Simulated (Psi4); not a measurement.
**OH− (hydroxide) at r2SCAN/aug-pcseg-1 (sweep point 2)**

Aim: the vertical ionisation energy of OH− (hydroxide) at r2SCAN/aug-pcseg-1 (sweep point 2), from 2 runs. The job is set up through a Python script.

The results are computed with Psi4 1.11.

**1. The structure to begin with**

The species is OH− (2 atoms), meant as a singlet with charge -1. SMILES: `[OH-]`. The coordinates come from a PBE0-D4/def2-TZVPD relaxation.

Bond lengths: O1–H2 0.964 Å.

**2. The energy at r2SCAN/aug-pcseg-1 (sweep point 2)**

Contents of calc.py:

```python
import psi4

psi4.set_memory(1600000000)
psi4.set_num_threads(1)
psi4.set_output_file('output.dat', False)

mol = psi4.geometry("""
-1 1
O      0.411800    -0.131800     0.212500
H     -0.411800     0.131800    -0.212500
symmetry c1
""")

psi4.set_options({
    'basis': 'aug-pcseg-1',
    'puream': True,
    'scf_type': 'pk',
    'dft_radial_points': 99,
    'dft_spherical_points': 590,
})

e = psi4.energy("R2SCAN")
print(f'total energy {e:.8f} hartree = {e * 27.211386:.5f} eV')
```

Command:

```sh
$ python calc.py
```

output.dat:

```text
[...]
  Running in c1 symmetry.
[...]
  Nuclear repulsion =    4.393567039872164
[...]
  Multiplicity = 1
[...]
  Nalpha       = 5
  Nbeta        = 5
[...]
    Number of basis functions: 32
[...]
   @RKS iter   1:   -75.37273704801829   -7.52736e-02   2.89372e-02 DIIS/ADIIS
[...]
   @RKS iter   9:   -75.74788532378061   -5.05167e-10   3.32443e-08 DIIS
[...]
    Orbital Energies [Eh]
    ---------------------
    Doubly Occupied:
       1A    -18.596266     2A     -0.563063     3A     -0.064048
       4A      0.074641     5A      0.074641
[...]
  @RKS Final Energy:   -75.74788532378061
   => Energetics <=
    Nuclear Repulsion Energy =              4.3935670398721642
    One-Electron Energy =                -116.2624614378244701
    Two-Electron Energy =                  45.1895941232493641
    DFT Exchange-Correlation Energy =      -9.0685850490776652
    Empirical Dispersion Energy =           0.0000000000000000
    VV10 Nonlocal Energy =                  0.0000000000000000
    Total Energy =                        -75.7478853237806078
[...]
 Multipole Moments:
 ------------------------------------------------------------------------------------
     Multipole            Electronic (a.u.)      Nuclear  (a.u.)        Total (a.u.)
 ------------------------------------------------------------------------------------
 L = 1.  Multiply by 2.5417464519 to convert [e a0] to [Debye]
 Dipole X            :         -0.0000000           -0.0000000           -0.0000000
 Dipole Y            :         -0.0000000           -0.0000000           -0.0000000
 Dipole Z            :          0.4185276           -0.8494811           -0.4309535
 Magnitude           :                                                    0.4309535
[...]
```

The script printed:

```text
total energy -75.74788532 hartree = -2061.20495 eV
```

It took 4.5 s on 1 thread of Intel Xeon Platinum 8488C (Sapphire Rapids), shared host; peak memory 0.48 GiB.

**3. Doublet neutral OH, same level**

Contents of calc.py:

```python
import psi4

psi4.set_memory('1600 MB')
psi4.set_num_threads(1)
psi4.set_output_file('psi4.out', False)

geom = psi4.geometry("""
0 2
O      0.411800    -0.131800     0.212500
H     -0.411800     0.131800    -0.212500
symmetry c1
""")

options = {'basis': 'aug-pcseg-1', 'reference': 'uks', 'puream': True, 'scf_type': 'pk', 'dft_radial_points': 99, 'dft_spherical_points': 590, 'maxiter': 150}
psi4.set_options(options)

energy_value, wavefunction = psi4.energy("r2scan", return_wfn=True)
print(f'r2scan energy: {energy_value:.10f} Eh')
```

Command:

```sh
$ python calc.py
```

psi4.out:

```text
[...]
  Running in c1 symmetry.
[...]
  Nuclear repulsion =    4.393567039872164
[...]
  Multiplicity = 2
[...]
  Nalpha       = 5
  Nbeta        = 4
[...]
    Number of basis functions: 32
[...]
   @UKS iter   1:   -75.62811971044540   -3.30656e-01   1.16001e-02 ADIIS/DIIS
[...]
   @UKS iter   7:   -75.68499141779945   -5.97803e-08   7.81967e-07 DIIS
[...]
   @S^2 Observed:                7.533450876E-01
[...]
    Orbital Energies [Eh]
    ---------------------
    Alpha Occupied:
       1A    -19.030879     2A     -0.998093     3A     -0.451577
       4A     -0.394419     5A     -0.313172
    Alpha Virtual:
       6A     -0.001414     7A      0.091257     8A      0.124629
       9A      0.133613    10A      0.137099    11A      0.197982
      12A      0.200883    13A      0.223676    14A      0.297281
      15A      0.467143    16A      0.467862    17A      0.527686
      18A      0.570849    19A      0.584136    20A      0.892208
      21A      0.942530    22A      0.968898    23A      1.285186
      24A      1.671833    25A      2.009385    26A      2.032160
[...]
  @UKS Final Energy:   -75.68499141779945
   => Energetics <=
    Nuclear Repulsion Energy =              4.3935670398721642
    One-Electron Energy =                -112.6050191174868189
    Two-Electron Energy =                  41.3688252144873090
    DFT Exchange-Correlation Energy =      -8.8423645546721019
    Empirical Dispersion Energy =           0.0000000000000000
    VV10 Nonlocal Energy =                  0.0000000000000000
    Total Energy =                        -75.6849914177994521
[...]
 Multipole Moments:
 ------------------------------------------------------------------------------------
     Multipole            Electronic (a.u.)      Nuclear  (a.u.)        Total (a.u.)
 ------------------------------------------------------------------------------------
 L = 1.  Multiply by 2.5417464519 to convert [e a0] to [Debye]
 Dipole X            :          0.0000000           -0.0000000            0.0000000
 Dipole Y            :          0.0000000           -0.0000000            0.0000000
 Dipole Z            :          0.2111458           -0.8494811           -0.6383353
 Magnitude           :                                                    0.6383353
[...]
```

On the terminal:

```text
r2scan energy: -75.6849914178 Eh
```

Wall time 4.8 s (1 thread of Intel Xeon Platinum 8488C (Sapphire Rapids), shared host); peak memory 0.47 GiB.

**4. Results**

At r2SCAN/aug-pcseg-1 (sweep point 2):

| quantity | value |
| --- | --- |
| singlet OH−: total energy | -75.74789 Eh |
| singlet OH−: HOMO energy | 2.03 eV |
| singlet OH−: LUMO energy | 4.31 eV |
| singlet OH−: HOMO–LUMO gap (to an unbound level, set by the basis) | 2.28 eV |
| doublet neutral OH: total energy | -75.68499 Eh |
| doublet neutral OH: dipole moment | 1.62 D |
| doublet neutral OH: HOMO energy (highest over α and β) | -7.80 eV |
| doublet neutral OH: LUMO energy (lowest over α and β) | -5.55 eV |
| doublet neutral OH: ⟨S²⟩ | 0.753 |
| vertical detachment energy (to the doublet neutral) | 1.711 eV |

What this shows: Removing an electron at fixed nuclei costs 1.71 eV (39 kcal/mol). The HOMO (singlet OH−) lies at positive energy, 2.03 eV, as semi-local functionals often give for anions; only total energies tell whether the electron is bound.
